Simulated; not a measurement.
The input, for the program:

```yaml
crystal:
  periodic: [false, false, false]
  atoms:
    - {symbol: Al, position_ang: [0.000000, 0.000000, 1.150006]}
    - {symbol: Al, position_ang: [0.000000, 0.000000, -1.150006]}
    - {symbol: H, position_ang: [0.000000, 0.000000, 2.724549]}
    - {symbol: H, position_ang: [0.000000, 0.000000, -2.724549]}
basis:
  gaussian: {orbitals: "6-31G*"}
magnetization: {spin_polarized: false, initial_magnetization: 2}
correlation: {method: sc_nevpt2, electrons: valence, active_space: {window: {electrons: 6, orbitals: 5}}}
output: {forces: true}
```

```sh
$ dft run in.yaml --threads 1 --pin off --events-out ev --progress --plain --max-ram 2393MiB
```

Log:

```
394 factors; integrals over basis functions are off by at most 1.0e-3 eV
mean field evaluation 1: about -13193.5763 eV, gradient 8.9e0 eV
mean field evaluation 2: about -13193.5946 eV, gradient 9.0e0 eV
mean field evaluation 4: about -13194.3445 eV, gradient 5.0e-1 eV
mean field evaluation 8: about -13194.3463 eV, gradient 1.2e-5 eV
mean field evaluation 16: about -13194.1935 eV, gradient 1.5e0 eV
mean field -13194.34627294 eV, -484.8832820815 hartree, gradient 1.7e-6 eV, S^2 2.000000; 2 other end points of the search recorded, 0 dependent functions left out
reference -13194.34627294 eV, -484.8832820815 hartree; 15, 13 occupied and 27, 29 virtual orbitals, 394 factors
state -13194.77059219 eV, -484.8988755264 hartree
state -13194.77059219 eV, -484.8988755264 hartree; corrected -13196.67184024 eV, -484.9687451034 hartree
the calculation of the forces begins
WARN: the results are in doubt because the forces break the atoms' symmetry
Total energy: -13196.67184024 eV, -484.9687451034 hartree
Atom 0 at     0.000000     0.000000     1.150006 Å, force    -0.000000    -0.000000    -0.097471 eV/Å
Atom 1 at     0.000000     0.000000    -1.150006 Å, force     0.000000     0.000000     0.373881 eV/Å
Atom 2 at     0.000000     0.000000     2.724549 Å, force     0.000000    -0.000000     0.029399 eV/Å
Atom 3 at     0.000000     0.000000    -2.724549 Å, force    -0.000000    -0.000000    -0.305809 eV/Å
Dipole moment:     0.000000    -0.000000     0.010643 e Å
In doubt: the forces break the atoms' symmetry
```

Natural occupations: 1.9998 1.9720 1.0000 1.0000 0.0282.

Ran on 1 thread of Arm Neoverse V1, shared host: 1.9 s wall, 0.09 GiB peak host memory.
